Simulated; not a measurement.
Reaction: C3H5N (SMILES [C-]#[N+]CC) → C2H5 (SMILES [CH2]C, doublet) + CN (SMILES [N+]#[C-], doublet) (the C-N bond breaks)
Each species at its own B3LYP-D3(BJ)/def2-TZVP minimum.

Wanted: bond dissociation energy (enthalpy at 298 K, B3LYP-D3(BJ) rigid-rotor harmonic-oscillator terms), in kcal/mol. Radicals and triplets start from unrestricted determinants; spin-orbit coupling is neglected. CBS(X,Y): correlation extrapolated as X^-3, Hartree-Fock from the larger set (Q,5: extrapolated as (X+1)exp(-9√X)). A bracket is a step between two methods taken in the basis named. Functionals run without relativity, which enters their differences. Double hybrids freeze cores in their MP2 part. 'core' is core correlation in cc-pwCVTZ, 'X2C' scalar relativity in cc-pVTZ-DK, both at CCSD(T). The UHF reference of CN ([C-]#[N+], doublet) is spin-contaminated (<S^2> up to 0.37 over the pure value in the sets run).

CCSD(T)/CBS(cc-pVQZ,cc-pV5Z) + [CCSDT(Q) - CCSD(T)]/cc-pVDZ + core + X2C gives 98.2 kcal/mol.

Task: What does PBE/def2-TZVPD give here, and how do the other levels compare?

Result: PBE gives 96.6 kcal/mol, 1.6 kcal/mol below it. Differences of the others: B3LYP/def2-TZVPD -1.0; wB97M-V/def2-TZVPD 8.8; B2PLYP/def2-TZVPD -0.1; CCSD(T)/CBS(cc-pVQZ,cc-pV5Z) + core + X2C 2.0 kcal/mol.
